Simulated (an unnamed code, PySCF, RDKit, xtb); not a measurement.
Complex: H2O (SMILES O) (first 3 atoms) with CH5N (SMILES CN); geometry from B3LYP-D3(BJ)/def2-TZVP, rigid monomers moved along the line of their centres of mass till H2···N5 is 2.67 Å.
(charge 0, multiplicity 1):
| atom | x (Å) | y (Å) | z (Å) |
|---|---|---|---|
| O | 0.0363 | 0.4871 | 0.4608 |
| H | -0.3013 | 0.5275 | 1.3802 |
| H | -0.5208 | -0.1525 | 0.0081 |
| C | 0.3231 | -0.4642 | 4.5840 |
| N | -0.6117 | 0.5230 | 4.0324 |
| H | 1.3068 | -0.3043 | 4.1431 |
| H | -0.0037 | -1.4639 | 4.2967 |
| H | 0.4200 | -0.4337 | 5.6751 |
| H | -0.3318 | 1.4643 | 4.2828 |
| H | -1.5462 | 0.3843 | 4.3982 |

Monomers are frozen at their geometry in the pair; levels with a basis set take the counterpoise correction. Rows marked so take none.

Cores are frozen in the correlated methods. Rows in 6-311+G**, 6-31G* carry no dispersion term and start afresh at each structure (6-31G* with six Cartesian d functions).

Programs: unnamed code; PySCF for 6-311+G** rows, 6-31G* rows, the dispersion terms; RDKit for the force fields; xtb for the GFN methods.

| level | interaction energy (kJ/mol) |
|---|---|
| MMFF94 | -14.4 |
| GFN2-xTB | -11.9 |
| HF/6-31G* (no counterpoise) | -19.9 |
| r2SCAN-D4/def2-TZVPPD | -18.3 |
| B3LYP/6-311+G** (no counterpoise) | -18.8 |
| B3LYP/def2-TZVPPD | ? |
| B3LYP-D3(BJ)/def2-TZVPPD | -18.6 |
| wB97M-V/def2-TZVPPD | -18.0 |
| CCSD/aug-cc-pVDZ | ? |

Complete the blanks.


- B3LYP/def2-TZVPPD, interaction energy (kJ/mol): -16.0
- CCSD/aug-cc-pVDZ, interaction energy (kJ/mol): -17.0
